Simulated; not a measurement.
Input file:

```yaml
crystal:
  periodic: [false, false, false]
  atoms:
    - {symbol: Al, position_ang: [0.000000, 0.058298, 0.010599]}
    - {symbol: H, position_ang: [0.000000, 0.227340, -1.540599]}
    - {symbol: H, position_ang: [0.000000, 0.192958, 1.246283]}
    - {symbol: H, position_ang: [0.000000, -1.980874, 0.010599]}
basis:
  gaussian: {orbitals: "6-31G*"}
total_charge: 1
magnetization: {spin_polarized: false, initial_magnetization: 1}
correlation: {active_space: {ras: {orbitals: [2, 1, 17], electrons: 5, max_holes: 3, max_particles: 3}, fixed_orbitals: true}}
scf: {lower_state_search: light}
```

```sh
$ dft run in.yaml --threads 1 --pin off --events-out ev --progress --plain --max-ram 2393MiB
```

Output:

```
261 factors; integrals over basis functions are off by at most 6.3e-4 eV
mean field evaluation 1: about -6617.4260 eV, gradient 8.5e0 eV
mean field evaluation 2: about -6617.4308 eV, gradient 8.5e0 eV
mean field evaluation 4: about -6618.2948 eV, gradient 5.4e-1 eV
mean field evaluation 8: about -6618.2965 eV, gradient 5.1e-4 eV
mean field -6618.29649721 eV, -243.2179102300 hartree, gradient 1.6e-6 eV, S^2 0.750000; 0 other end points of the search recorded, 0 dependent functions left out
reference -6618.29649721 eV, -243.2179102300 hartree; 8, 7 occupied and 17, 18 virtual orbitals, 261 factors
state -6619.73369479 eV, -243.2707262669 hartree
Total energy: -6619.73369479 eV, -243.2707262669 hartree
```

Ran on 1 thread of Arm Neoverse V1, shared host: 0.42 s wall, 0.16 GiB peak host memory.
